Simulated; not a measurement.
C2H3NS, SMILES `N=CC=S`. Total charge 0; spin multiplicity 1. The geometry is a stationary point of PBE0-D4/def2-TZVP. It is one conformer, not always the lowest.

```xyz
7

N    -1.500    0.355    0.139
C    -0.307    0.617   -0.186
C     0.852   -0.296   -0.042
S     0.779   -1.787    0.560
H    -1.542   -0.598    0.523
H    -0.088    1.598   -0.614
H     1.806    0.111   -0.381
```

Question: What is the dipole moment at r2SCAN/def2-TZVPP? (Best estimate.)

Answer: Computed: 1.77 D, with components (1.57, 0.63, -0.54) D in this frame, pointing from negative to positive charge.

Question: And with PBE, B3LYP, ωB97M-V? (Estimate.)

Answer: Computed: PBE 1.72 D, B3LYP 1.81 D, ωB97M-V 1.83 D.

Question: Give the Mulliken charges with r2SCAN, B3LYP, PBE in def2-TZVPP. (Best estimate.)

Answer: Computed: 
```json
{"atom": "N1", "r2SCAN": "-0.24", "B3LYP": "-0.19", "PBE": "-0.17"}
{"atom": "C2", "r2SCAN": "0.04", "B3LYP": "-0.05", "PBE": "-0.07"}
{"atom": "C3", "r2SCAN": "0.02", "B3LYP": "-0.01", "PBE": "0.01"}
{"atom": "S4", "r2SCAN": "-0.15", "B3LYP": "-0.14", "PBE": "-0.14"}
{"atom": "H5", "r2SCAN": "0.16", "B3LYP": "0.15", "PBE": "0.15"}
{"atom": "H6", "r2SCAN": "0.08", "B3LYP": "0.12", "PBE": "0.10"}
{"atom": "H7", "r2SCAN": "0.10", "B3LYP": "0.13", "PBE": "0.11"}
```

B3LYP here is the variant with VWN-RPA as its local correlation; programs differ in this.

Wall-clock times of runs on this molecule (7 atoms): PBE0-D4/def2-TZVPP single point, 2.5 s; B97M-V/def2-TZVPP single point, 8 s; wB97M-V/def2-TZVPP single point, 9 s; PBE0-D4/def2-TZVP relaxation, 19 s; PBE0-D4/def2-TZVP vibrational analysis, 80 s. They ran on 2 threads of Arm Neoverse V1. The hosts were shared with other jobs. The program was a development build.
